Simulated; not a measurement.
Pulling on the C1–N2 bond in CN (multiplicity 2 held). Energies count from the point at 1.162 Å.


R- and RO- levels are restricted; in cc, def2 and unpolarised 6-31G sets they are followed outwards from rest. U- levels take the lowest unrestricted solution at each point, which mixes spins at long bonds. Full CI gives the lowest state of the spin. Levels need not reach the same state.

Cores are frozen in the correlated methods.

The values were computed with an electronic-structure code. Values without a source in brackets are computed.

```
level             energy at R = 4.649 Å (eV)
----------------  --------------------------
RO-HF/6-31G                           13.935
U-HF/6-31G                             2.694
RO-MP2/6-31G                           9.656
U-MP2/6-31G                            5.420
RO-SCS-MP2/6-31G                       9.640
U-SCS-MP2/6-31G                   (withheld)
FCI/6-31G                         (withheld)
```

Task: What belongs in the gaps?

Result: 
- U-SCS-MP2/6-31G, energy at R = 4.649 Å (eV): 5.306
- FCI/6-31G, energy at R = 4.649 Å (eV): 6.226

Doubts at one or more of the structures used: a restricted determinant that unrestricted orbitals would lower (RO-HF/6-31G, RO-MP2/6-31G, RO-SCS-MP2/6-31G); a spin-contaminated determinant (U-HF/6-31G, U-MP2/6-31G, U-SCS-MP2/6-31G).
